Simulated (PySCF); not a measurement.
# C2H3N: the cost of one run

Program: PySCF 2.14.0. Level of theory: levels as typed in each script, gas phase, geometry from GFN2-xTB. These are calculated values, not measurements.

**1. Starting geometry**

SMILES `CC#N`, 6 atoms, charge 0, spin multiplicity 1.

Bond lengths: C1–C2 1.437 Å, C1–H4 1.089 Å, C1–H5 1.089 Å, C1–H6 1.089 Å, C2–N3 1.143 Å. Angles: C2–C1–H4 109.5°, C2–C1–H5 109.5°, C2–C1–H6 109.5°, H4–C1–H5 109.4°, H4–C1–H6 109.4°, H5–C1–H6 109.4°, C1–C2–N3 180.0°.

As a file:

```tsv
atom	x (Å)	y (Å)	z (Å)
C1	-1.1629	0.0000	0.0000
C2	0.2738	0.0000	0.0000
N3	1.4164	0.0000	0.0000
H4	-1.5269	-0.9586	0.3679
H5	-1.5269	0.7979	0.6462
H6	-1.5269	0.1607	-1.0141
```

**2. Excited states (HF/def2-svpd)**

The input, input.py:

```python
import numpy as np
from pyscf import gto, scf, dft, tdscf
from pyscf.scf import atom_ks, atom_hf
from scipy.linalg import block_diag

def solve(mol, dm0=None, hcore=None):
    mf = scf.UHF(mol) if mol.spin else scf.RHF(mol)
    mf = mf.density_fit(auxbasis='def2-universal-jkfit')
    mf.conv_tol, mf.max_cycle = 1e-8, 80
    if hcore is not None:
        mf.get_hcore = lambda *args: hcore
    mf.kernel(dm0)
    if not mf.converged:
        mf = mf.newton().run(mf.mo_coeff, mf.mo_occ, max_cycle=30)
    assert mf.converged, 'SCF not converged'
    return mf

mol = gto.M(atom='''
C     -1.16289     0.00000     0.00000
C      0.27382     0.00001     0.00000
N      1.41643     0.00000     0.00000
H     -1.52686    -0.95858     0.36789
H     -1.52686     0.79789     0.64622
H     -1.52687     0.16069    -1.01410
''', basis='def2-svpd', charge=0, spin=0, verbose=4)
mf = solve(mol)
td = mf.TDA()
td.nstates, td.singlet, td.conv_tol = 5, True, 1e-5
td.kernel()
td.analyze()
x, y = np.array([p[0] for p in td.xy]), np.array([p[1] + 0 * p[0] for p in td.xy])
f, mu = td.oscillator_strength(), td.transition_dipole()
nto = [td.get_nto(state=i + 1, verbose=4) for i in range(len(td.e))]
# spherically averaged free atoms, for the promolecule
atm = scf.atom_hf.get_atm_nrhf(mol)
pro = block_diag(*[(atm[a[0]][2] * atm[a[0]][3]) @ atm[a[0]][2].T for a in mol._atom])
np.savez('result.npz', e=td.e, f=f, ok=td.converged, w=[n[0] for n in nto], nto=[n[1] for n in nto], x=x, y=y, c=mf.mo_coeff, occ=mf.mo_occ, eps=mf.mo_energy, pro=pro, mu=mu)
```

Command:

```sh
> OMP_NUM_THREADS=1 python input.py
```

Q: Estimate wall time and peak memory on 1 thread of Arm Neoverse V2, shared host.

About 19 s, with a peak of 0.17 GiB.
